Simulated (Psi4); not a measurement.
# A Psi4 job on CH2FO (SMILES [O]CF)

Aim: the stability of the SCF solution of CH2FO.

Program for the calculation: Psi4 1.11.

## (1) Starting point

CH2FO: 5 atoms, total charge 0, spin state doublet. As SMILES, `[O]CF`. Geometry: relaxed at PBE0-D4/def2-TZVP.

Bond lengths: O1–C2 1.303 Å, C2–F3 1.376 Å, C2–H4 1.109 Å, C2–H5 1.109 Å. Angles: O1–C2–F3 115.4°, O1–C2–H4 109.4°, O1–C2–H5 109.4°, F3–C2–H4 107.5°, F3–C2–H5 107.5°, H4–C2–H5 107.3°.

## (2) The job

ch2fo.inp

```
memory 1.6 GB

molecule {
  0 2
  O     -1.122700     0.202700     0.610000
  C     -0.009600    -0.012300    -0.033000
  F      1.105500    -0.174700     0.757200
  H     -0.112900    -0.924800    -0.655200
  H      0.189500     0.835500    -0.720300
  units angstrom
  symmetry c1
  no_reorient
  no_com
}

set globals {
  reference uks
  scf_type df
  stability_analysis follow
  level_shift 5.0
  d_convergence 1e-09
  maxiter 60
}

e, wfn = energy('b97-d3bj/def2-TZVP', return_wfn=True)
```

Command:

```bash
psi4 -n 1 ch2fo.inp ch2fo.out
```

ch2fo.out:

```text
Psi4 1.11 release

psi4.driver.p4util.exceptions.ValidationError: Stability analysis root following is only available for unrestricted Hartree--Fock, not present UKS

Printing out the relevant lines from the Psithon --> Python processed input file:
    core.set_global_option("SCF_TYPE", "df")
    core.set_global_option("STABILITY_ANALYSIS", "follow")
    core.set_global_option("LEVEL_SHIFT", 5.0)
    core.set_global_option("D_CONVERGENCE", 1e-09)
    core.set_global_option("MAXITER", 60)
--> e, wfn = energy('b97-d3bj/def2-TZVP', return_wfn=True)

!----------------------------------------------------------------------------------!
!                                                                                  !
!  Stability analysis root following is only available for unrestricted Hartree--  !
!     Fock, not present UKS                                                        !
!                                                                                  !
!----------------------------------------------------------------------------------!

    Psi4 run time: 0:00:00.07
```

Run time: 0.86 s. Hardware: 1 thread of Intel Xeon 6975P-C (Granite Rapids), shared host; peak memory 0.13 GiB.

## (3) Reading the log

The program refused the input.

The log says `psi4.driver.p4util.exceptions.ValidationError: Stability analysis root following is only available for unrestricted Hartree--Fock, not present UKS`. As typed, the program can't run this.
